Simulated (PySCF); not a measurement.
PySCF input:

```python
from pyscf import gto, scf, dft

mol = gto.M(
    atom='''
    C    -0.02722303    0.72895618   -0.47628978
    O     0.13852339   -0.00099985    0.85340177
    C    -0.01983785   -0.72728886   -0.47919468
    H     0.87973300    1.27782555   -0.68924446
    H    -0.96433607    1.26587880   -0.54528572
    H    -0.95145835   -1.27340898   -0.55035106
    H     0.89263413   -1.26607727   -0.69431901
    H    -0.68239453   -0.00622326    1.38489285
    ''',
    basis='def2-tzvpd',
    charge=1,
    spin=0,
    verbose=4,
)

mf = dft.RKS(mol, xc='bp86').density_fit(auxbasis='def2-universal-jkfit')
mf.grids.level = 3
mf.conv_tol = 1e-9
mf.max_cycle = 100
mf.max_memory = 1500
mf.kernel()
if not mf.converged:
    mf = mf.newton()
    mf.kernel(mf.make_rdm1())
mf.analyze()
```

### Question
What final total energy does it print?

### Answer
-154.15531 Eh (BP86/def2-TZVPD).
